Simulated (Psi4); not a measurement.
# HF (hydrogen fluoride) at wB97X-D/def2-SVP (sweep point 8)

Aim: the vertical electron affinity of HF (hydrogen fluoride) at wB97X-D/def2-SVP (sweep point 8), from 2 runs. 

The calculation is run with Psi4 1.11.

4 further runs of the same task are left out: 4 set aside as unsound or not needed.

## Step 1: The structure to begin with

HF has 2 atoms, charge 0, and is taken as a singlet. As SMILES, `F`. Geometry: relaxed at PBE0-D4/def2-TZVP.

Bond lengths: F1–H2 0.920 Å.

## Step 2: The energy at wB97X-D/def2-SVP (sweep point 8)

The input, input.dat:

```
memory 1.6 GB

molecule {
  F     -0.390000     0.144600    -0.196400
  H      0.390000    -0.144600     0.196400
  symmetry c1
}

set {
  basis                def2-SVP
  reference            rks
  puream               true
  scf_type             pk
  dft_radial_points    250
  dft_spherical_points 1202
}

result, w = energy('wb97x-d', return_wfn=True)
print_variables()
```

On the command line:

```bash
$ psi4 -n 1 input.dat output.dat
```

output.dat:

```text
Psi4 1.11 release

   => Loading Basis Set <=

    Name: DEF2-SVP
    Role: ORBITAL
    Keyword: BASIS

   => WB97X-D: Empirical Dispersion <=

    Chai and Head-Gordon Dispersion Correction

        s6 =       1.000000

         ---------------------------------------------------------
                                   SCF
                              RKS Reference
                        1 Threads,   1525 MiB Core
         ---------------------------------------------------------

  ==> Geometry <==

    Molecular point group: c1
    Full point group: C_inf_v

    Geometry (in Angstrom), charge = 0, multiplicity = 1:

       Center              X                  Y                   Z               Mass
    ------------   -----------------  -----------------  -----------------  -----------------
         F            0.000000000000    -0.000000000000    -0.046343560919    18.998403162730
         H           -0.000000000000     0.000000000000     0.873617568695     1.007825032230

  Running in c1 symmetry.

  Rotational constants: A = ************  B =     20.81232  C =     20.81232 [cm^-1]
  Rotational constants: A = ************  B = 623937.69066  C = 623937.69066 [MHz]
  Nuclear repulsion =    5.176952311050555

  Charge       = 0
  Multiplicity = 1
  Electrons    = 10
  Nalpha       = 5
  Nbeta        = 5

  ==> Algorithm <==

  SCF Algorithm Type is PK.
  DIIS enabled.
  MOM disabled.
  Fractional occupation disabled.
  Guess Type is SAD.
  Energy threshold   = 1.00e-06
  Density threshold  = 1.00e-06
  Integral threshold = 1.00e-12

  ==> Primary Basis <==

  Basis Set: DEF2-SVP
    Blend: DEF2-SVP
    Number of shells: 9
    Number of basis functions: 19
    Number of Cartesian functions: 20
    Spherical Harmonics?: true
    Max angular momentum: 2

  ==> DFT Potential <==

   => LibXC <=

    Version 7.1.2

   => Composite Functional: WB97X-D <=

    wB97X-D Hyb-GGA Exchange-Correlation Functional

    Deriv               =              1
    GGA                 =           TRUE
    Meta                =          FALSE

    Exchange Hybrid     =           TRUE
    MP2 Hybrid          =          FALSE

   => Exchange-Correlation Functionals <=

    1.0000   wB97X-D range-separated functional

   => Exact (HF) Exchange <=

    0.7780            HF,LR [omega = 0.2000]
    0.2220               HF

   => LibXC Density Thresholds  <==

    XC_HYB_GGA_XC_WB97X_D:  1.00E-14

   => Molecular Quadrature <=

    Radial Scheme          =       TREUTLER
    Pruning Scheme         =           NONE
    Nuclear Scheme         =       TREUTLER

    Blocking Scheme        =         OCTREE
    BS radius alpha        =              1
    Pruning alpha          =              1
    Radial Points          =            250
    Spherical Points       =           1202
    Total Points           =         580214
    Total Blocks           =           4021
    Max Points             =            256
    Max Functions          =             19
    Weights Tolerance      =       1.00E-15

  ==> Integral Setup <==

  Using in-core PK algorithm.
   Calculation information:
      Number of atoms:                   2
      Number of AO shells:               9
      Number of primitives:             17
      Number of atomic orbitals:        20
      Number of basis functions:        19

      Integral cutoff                 1.00e-12
      Number of threads:                 1

  Performing in-core PK
  Using 54435 doubles for integral storage.
  We computed 1035 shell quartets total.
  Whereas there are 1035 unique shell quartets.

  Computing range-separated integrals for PK
  We computed 1035 wK shell quartets total.
  Whereas there are 1035 wK unique shell quartets.

  ==> DiskJK: Disk-Based J/K Matrices <==

    J tasked:                  Yes
    K tasked:                  Yes
    wK tasked:                 Yes
    Omega:               2.000E-01
    Memory [MiB]:              836
    Schwarz Cutoff:          1E-12

  Cached 100.0% of DFT collocation blocks in 0.301 [GiB].

  Minimum eigenvalue in the overlap matrix is 4.9013637106E-02.
  Reciprocal condition number of the overlap matrix is 1.6340503911E-02.
    Using symmetric orthogonalization.

  ==> Pre-Iterations <==

  SCF Guess: Superposition of Atomic Densities via on-the-fly atomic UHF (no occupation information).

   -------------------------
    Irrep   Nso     Nmo
   -------------------------
     A         19      19
   -------------------------
    Total      19      19
   -------------------------

  ==> Iterations <==

                        Total Energy        Delta E     RMS |[F,P]|

   @RKS iter SAD:  -100.04029981681614   -1.00040e+02   0.00000e+00
   @RKS iter   1:  -100.28095847221481   -2.40659e-01   1.99409e-02 DIIS/ADIIS
   @RKS iter   2:  -100.28836386141239   -7.40539e-03   1.98294e-02 DIIS/ADIIS
   @RKS iter   3:  -100.32960242547864   -4.12386e-02   5.89696e-04 DIIS/ADIIS
   @RKS iter   4:  -100.32964903102373   -4.66055e-05   1.30578e-04 DIIS/ADIIS
   @RKS iter   5:  -100.32965180467156   -2.77365e-06   1.43476e-05 DIIS
   @RKS iter   6:  -100.32965184870871   -4.40372e-08   1.50062e-06 DIIS
   @RKS iter   7:  -100.32965184966271   -9.54003e-10   1.98748e-07 DIIS
  Energy and wave function converged.

  ==> Post-Iterations <==

   Electrons on quadrature grid:
      Ntotal   =    9.9999999996 ; deviation = -3.846e-10

    Orbital Energies [Eh]
    ---------------------

    Doubly Occupied:

       1A    -24.782531     2A     -1.257906     3A     -0.614802
       4A     -0.477224     5A     -0.477224

    Virtual:

       6A      0.139307     7A      0.663458     8A      1.220057
       9A      1.220057    10A      1.237155    11A      1.441714
      12A      1.547562    13A      1.547562    14A      2.371898
      15A      3.189947    16A      3.189947    17A      3.505054
      18A      3.505054    19A      4.338337

    Final Occupation by Irrep:
              A
    DOCC [     5 ]
    NA   [     5 ]
    NB   [     5 ]

  @RKS Final Energy:  -100.32965184966271

   => Energetics <=

    Nuclear Repulsion Energy =              5.1769523110505551
    One-Electron Energy =                -150.5663561359223195
    Two-Electron Energy =                  52.7190172435990618
    DFT Exchange-Correlation Energy =      -7.6592646625268586
    Empirical Dispersion Energy =          -0.0000006058631474
    VV10 Nonlocal Energy =                  0.0000000000000000
    Total Energy =                       -100.3296518496627101

Computation Completed

Properties will be evaluated at   0.000000,   0.000000,   0.000000 [a0]

Properties computed using the SCF density matrix

 Multipole Moments:

 ------------------------------------------------------------------------------------
     Multipole            Electronic (a.u.)      Nuclear  (a.u.)        Total (a.u.)
 ------------------------------------------------------------------------------------

 L = 1.  Multiply by 2.5417464519 to convert [e a0] to [Debye]
 Dipole X            :          0.0000000           -0.0000000            0.0000000
 Dipole Y            :          0.0000000            0.0000000            0.0000000
 Dipole Z            :         -0.1258029            0.8627082            0.7369053
 Magnitude           :                                                    0.7369053

 ------------------------------------------------------------------------------------

	total time  =          6 seconds =       0.10 minutes

  Variable Map:
  ----------------------------------------------------------------------------
  "CURRENT ENERGY"                       =>    -100.329651849663
  "CURRENT REFERENCE ENERGY"             =>    -100.329651849663
  "DD SOLVATION ENERGY"                  =>       0.000000000000
  "DFT FUNCTIONAL TOTAL ENERGY"          =>    -100.329651243800
  "DFT TOTAL ENERGY"                     =>    -100.329651849663
  "DFT VV10 ENERGY"                      =>       0.000000000000
  "DFT XC ENERGY"                        =>      -7.659264662527
  "DISPERSION CORRECTION ENERGY"         =>      -0.000000605863
  "GRID ELECTRONS ALPHA"                 =>       4.999999999808
  "GRID ELECTRONS BETA"                  =>       4.999999999808
  "GRID ELECTRONS TOTAL"                 =>       9.999999999615
  "NUCLEAR REPULSION ENERGY"             =>       5.176952311051
  "ONE-ELECTRON ENERGY"                  =>    -150.566356135922
  "PCM POLARIZATION ENERGY"              =>       0.000000000000
  "PE ENERGY"                            =>       0.000000000000
  "SCF ITERATION ENERGY"                 =>    -100.329651849663
  "SCF ITERATIONS"                       =>       7.000000000000
  "SCF TOTAL ENERGY"                     =>    -100.329651849663
  "TWO-ELECTRON ENERGY"                  =>      52.719017243599
  "WB97X-D DISPERSION CORRECTION ENERGY" =>      -0.000000605863
  "XC GRID RADIAL POINTS"                =>     250.000000000000
  "XC GRID SPHERICAL POINTS"             =>    1202.000000000000
  "XC GRID TOTAL POINTS"                 =>  580214.000000000000

  Array Variable Map:
  ----------------------------------------------------------------------------
  "CURRENT DIPOLE"                       =>       0.000000000000 ... 0.736905344297 1 by 3
  "SCF DIPOLE"                           =>       0.000000000000 ... 0.736905344297 1 by 3
  "SCF TOTAL ENERGIES"                   =>    -100.040299816816 ... -100.329651849663 1 by 8

    Psi4 run time: 0:00:05.41
```

Run time: 6.6 s. Hardware: 1 thread of Intel Xeon Platinum 8488C (Sapphire Rapids), shared host; peak memory 0.57 GiB.

## Step 3: The doublet anion, same level

The input, input.dat:

```
memory 1600 MB

molecule {
  -1 2
  F     -0.390000     0.144600    -0.196400
  H      0.390000    -0.144600     0.196400
  symmetry c1
}

set globals {
  basis def2-SVP
  reference uks
  puream true
  scf_type pk
  dft_radial_points 250
  dft_spherical_points 1202
  maxiter 100
}

E, wfn = energy("wb97x-d", return_wfn=True)
```

On the command line:

```bash
$ psi4 -i input.dat -o output.dat -n 1
```

output.dat:

```text
Psi4 1.11 release

   => Loading Basis Set <=

    Name: DEF2-SVP
    Role: ORBITAL
    Keyword: BASIS

   => WB97X-D: Empirical Dispersion <=

    Chai and Head-Gordon Dispersion Correction

        s6 =       1.000000

         ---------------------------------------------------------
                                   SCF
                              UKS Reference
                        1 Threads,   1525 MiB Core
         ---------------------------------------------------------

  ==> Geometry <==

    Molecular point group: c1
    Full point group: C_inf_v

    Geometry (in Angstrom), charge = -1, multiplicity = 2:

       Center              X                  Y                   Z               Mass
    ------------   -----------------  -----------------  -----------------  -----------------
         F            0.000000000000    -0.000000000000    -0.046343560919    18.998403162730
         H           -0.000000000000     0.000000000000     0.873617568695     1.007825032230

  Running in c1 symmetry.

  Rotational constants: A = ************  B =     20.81232  C =     20.81232 [cm^-1]
  Rotational constants: A = ************  B = 623937.69066  C = 623937.69066 [MHz]
  Nuclear repulsion =    5.176952311050555

  Charge       = -1
  Multiplicity = 2
  Electrons    = 11
  Nalpha       = 6
  Nbeta        = 5

  ==> Algorithm <==

  SCF Algorithm Type is PK.
  DIIS enabled.
  MOM disabled.
  Fractional occupation disabled.
  Guess Type is SAD.
  Energy threshold   = 1.00e-06
  Density threshold  = 1.00e-06
  Integral threshold = 1.00e-12

  ==> Primary Basis <==

  Basis Set: DEF2-SVP
    Blend: DEF2-SVP
    Number of shells: 9
    Number of basis functions: 19
    Number of Cartesian functions: 20
    Spherical Harmonics?: true
    Max angular momentum: 2

  ==> DFT Potential <==

   => LibXC <=

    Version 7.1.2

   => Composite Functional: WB97X-D <=

    wB97X-D Hyb-GGA Exchange-Correlation Functional

    Deriv               =              1
    GGA                 =           TRUE
    Meta                =          FALSE

    Exchange Hybrid     =           TRUE
    MP2 Hybrid          =          FALSE

   => Exchange-Correlation Functionals <=

    1.0000   wB97X-D range-separated functional

   => Exact (HF) Exchange <=

    0.7780            HF,LR [omega = 0.2000]
    0.2220               HF

   => LibXC Density Thresholds  <==

    XC_HYB_GGA_XC_WB97X_D:  1.00E-14

   => Molecular Quadrature <=

    Radial Scheme          =       TREUTLER
    Pruning Scheme         =           NONE
    Nuclear Scheme         =       TREUTLER

    Blocking Scheme        =         OCTREE
    BS radius alpha        =              1
    Pruning alpha          =              1
    Radial Points          =            250
    Spherical Points       =           1202
    Total Points           =         580214
    Total Blocks           =           4021
    Max Points             =            256
    Max Functions          =             19
    Weights Tolerance      =       1.00E-15

  ==> Integral Setup <==

  Using in-core PK algorithm.
   Calculation information:
      Number of atoms:                   2
      Number of AO shells:               9
      Number of primitives:             17
      Number of atomic orbitals:        20
      Number of basis functions:        19

      Integral cutoff                 1.00e-12
      Number of threads:                 1

  Performing in-core PK
  Using 54435 doubles for integral storage.
  We computed 1035 shell quartets total.
  Whereas there are 1035 unique shell quartets.

  Computing range-separated integrals for PK
  We computed 1035 wK shell quartets total.
  Whereas there are 1035 wK unique shell quartets.

  ==> DiskJK: Disk-Based J/K Matrices <==

    J tasked:                  Yes
    K tasked:                  Yes
    wK tasked:                 Yes
    Omega:               2.000E-01
    Memory [MiB]:              836
    Schwarz Cutoff:          1E-12

  Cached 100.0% of DFT collocation blocks in 0.301 [GiB].

  Minimum eigenvalue in the overlap matrix is 4.9013637106E-02.
  Reciprocal condition number of the overlap matrix is 1.6340503911E-02.
    Using symmetric orthogonalization.

  ==> Pre-Iterations <==

  SCF Guess: Superposition of Atomic Densities via on-the-fly atomic UHF (no occupation information).

   -------------------------
    Irrep   Nso     Nmo
   -------------------------
     A         19      19
   -------------------------
    Total      19      19
   -------------------------

  ==> Iterations <==

                        Total Energy        Delta E     RMS |[F,P]|

   @UKS iter SAD:  -100.04029981681614   -1.00040e+02   0.00000e+00
   @UKS iter   1:  -100.08867960094383   -4.83798e-02   2.57154e-02 DIIS/ADIIS
   @UKS iter   2:  -100.10352567792221   -1.48461e-02   2.56778e-02 DIIS/ADIIS
   @UKS iter   3:  -100.17171896478887   -6.81933e-02   1.10493e-03 DIIS/ADIIS
   @UKS iter   4:  -100.17221687491302   -4.97910e-04   2.95895e-04 DIIS/ADIIS
   @UKS iter   5:  -100.17225341118110   -3.65363e-05   6.01292e-05 DIIS
   @UKS iter   6:  -100.17225456971188   -1.15853e-06   5.55604e-06 DIIS
   @UKS iter   7:  -100.17225458138434   -1.16725e-08   1.17071e-06 DIIS
   @UKS iter   8:  -100.17225458199862   -6.14278e-10   1.98017e-07 DIIS
  Energy and wave function converged.

  ==> Post-Iterations <==

   Electrons on quadrature grid:
      Nalpha   =    5.9999999998 ; deviation = -1.923e-10
      Nbeta    =    4.9999999998 ; deviation = -1.917e-10
      Ntotal   =   10.9999999996 ; deviation = -3.839e-10

   @Spin Contamination Metric:   3.188623432E-04
   @S^2 Expected:                7.500000000E-01
   @S^2 Observed:                7.503188623E-01
   @S   Expected:                5.000000000E-01
   @S   Observed:                5.000000000E-01

    Orbital Energies [Eh]
    ---------------------

    Alpha Occupied:

       1A    -24.419040     2A     -0.908148     3A     -0.277065
       4A     -0.138041     5A     -0.138041     6A      0.187315

    Alpha Virtual:

       7A      1.018217     8A      1.518423     9A      1.544492
      10A      1.544492    11A      1.765150    12A      1.925745
      13A      1.925745    14A      2.756047    15A      3.529697
      16A      3.529697    17A      3.852096    18A      3.852096
      19A      4.679889

    Beta Occupied:

       1A    -24.412418     2A     -0.892059     3A     -0.259538
       4A     -0.131445     5A     -0.131445

    Beta Virtual:

       6A      0.507784     7A      1.068682     8A      1.527399
       9A      1.552406    10A      1.552406    11A      1.794908
      12A      1.932806    13A      1.932806    14A      2.776414
      15A      3.533201    16A      3.533201    17A      3.862301
      18A      3.862301    19A      4.695807

    Final Occupation by Irrep:
              A
    DOCC [     5 ]
    SOCC [     1 ]
    NA   [     6 ]
    NB   [     5 ]

  @UKS Final Energy:  -100.17225458199862

   => Energetics <=

    Nuclear Repulsion Energy =              5.1769523110505551
    One-Electron Energy =                -153.8874075380511499
    Two-Electron Energy =                  56.3207459667449797
    DFT Exchange-Correlation Energy =      -7.7825447158798404
    Empirical Dispersion Energy =          -0.0000006058631474
    VV10 Nonlocal Energy =                  0.0000000000000000
    Total Energy =                       -100.1722545819986152

  UHF NO Occupations:
  HONO-2 :    4  A 1.9999928
  HONO-1 :    5  A 1.9998560
  HONO-0 :    6  A 1.0000000
  LUNO+0 :    7  A 0.0001440
  LUNO+1 :    8  A 0.0000072
  LUNO+2 :    9  A 0.0000072
  LUNO+3 :   10  A 0.0000011

Computation Completed

Properties will be evaluated at   0.000000,   0.000000,   0.000000 [a0]

Properties computed using the SCF density matrix

 Multipole Moments:

 ------------------------------------------------------------------------------------
     Multipole            Electronic (a.u.)      Nuclear  (a.u.)        Total (a.u.)
 ------------------------------------------------------------------------------------

 L = 1.  Multiply by 2.5417464519 to convert [e a0] to [Debye]
 Dipole X            :          0.0000000           -0.0000000            0.0000000
 Dipole Y            :         -0.0000000            0.0000000           -0.0000000
 Dipole Z            :         -2.0342949            0.8627082           -1.1715867
 Magnitude           :                                                    1.1715867

 ------------------------------------------------------------------------------------

	total time  =          9 seconds =       0.15 minutes

    Psi4 run time: 0:00:08.98
```

Wall time 11 s (1 thread of Intel Xeon Platinum 8488C (Sapphire Rapids), shared host); peak memory 0.57 GiB.

## Step 4: Outcome

At wB97X-D/def2-SVP (sweep point 8):

```
                                         quantity          value
                         singlet HF: total energy  -100.32965 Eh
                        singlet HF: dipole moment         1.87 D
                          singlet HF: HOMO energy      -12.99 eV
                          singlet HF: LUMO energy        3.79 eV
                        singlet HF: HOMO–LUMO gap       16.78 eV
                    singlet HF: dispersion energy    0.00 kJ/mol
                      doublet anion: total energy  -100.17225 Eh
doublet anion: HOMO energy (highest over α and β)        5.10 eV
 doublet anion: LUMO energy (lowest over α and β)       13.82 eV
                 doublet anion: dispersion energy    0.00 kJ/mol
                              doublet anion: ⟨S²⟩          0.750
vertical electron affinity (to the doublet anion)      -4.283 eV
```

What this shows: The anion lies 4.28 eV (99 kcal/mol) above the neutral: the electron isn't bound at this level, and such a value depends on the basis. Without diffuse functions anions come out too high. The HOMO (doublet anion) lies at positive energy, 5.10 eV; only total energies tell whether the electron is bound.
